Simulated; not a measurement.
PBE against CCSD(T) for [CH3]+. Each level is taken at its own relaxed geometries (where no basis is named, def2-TZVP; correlated levels with the program's default frozen cores; DFT functionals carry a dispersion term only where D3 is named; B3LYP without a tag has the VWN-RPA local term).

The structure compared is the lowest at CCSD(T) among those that both levels reach and that pass the checks made (modes over 15 cm⁻¹, clear bonding, no singlet with degenerate open orbitals and, where defined, T1 under 0.022 for singlets or 0.03 for open shells and <S²> within 0.1 of the pure value). Its geometry at CCSD(T):

```xyz
4

C      0.0000     0.0000     0.0000
H      1.0733    -0.2036     0.0183
H     -0.7133    -0.8275     0.0156
H     -0.3600     1.0310    -0.0340
```
Charge +1, spin multiplicity 1.

```csv
quantity,BLYP/6-31G*,B3LYP/6-31G*,PBE,r2SCAN,r2SCANh,PBE0,CAM-B3LYP,CCSD(T),PBE − CCSD(T)
mean C–H bond of the singlet (Å),1.103,1.095,1.101,1.092,1.090,1.093,1.092,1.093,+0.009
highest mode of the singlet (cm⁻¹),3178,3265,3144,3225,3247,3231,3230,3235,-91
harmonic zero-point energy of the singlet (kcal/mol),19.33,19.83,19.08,19.60,19.73,19.61,19.65,19.69,-0.61
```

Singlets are restricted at CCSD(T). Singlets are unrestricted at BLYP/6-31G*, B3LYP/6-31G*, PBE, r2SCAN, r2SCANh, PBE0, CAM-B3LYP. CCSD(T) started from a stationary point reached with r2SCANh/def2-TZVP. Only some starts were tried; other isomers or loose complexes may lie lower. Multiplicity 3 is left out (borderline bonding at CCSD(T)). Modes are matched by rank, not by symmetry. 

CCSD(T) is a level with limits of its own, so these are differences from it and not errors. Differences are taken before rounding.
Bonds are judged by distance (1.2 times the sum of covalent radii, 1.32 for bridging hydrogen, 1.5 where pieces are held stiffly; atoms across a flat four-ring of two O, N, S or halogen bridges, and doubly bridged s-block atoms, are not joined).
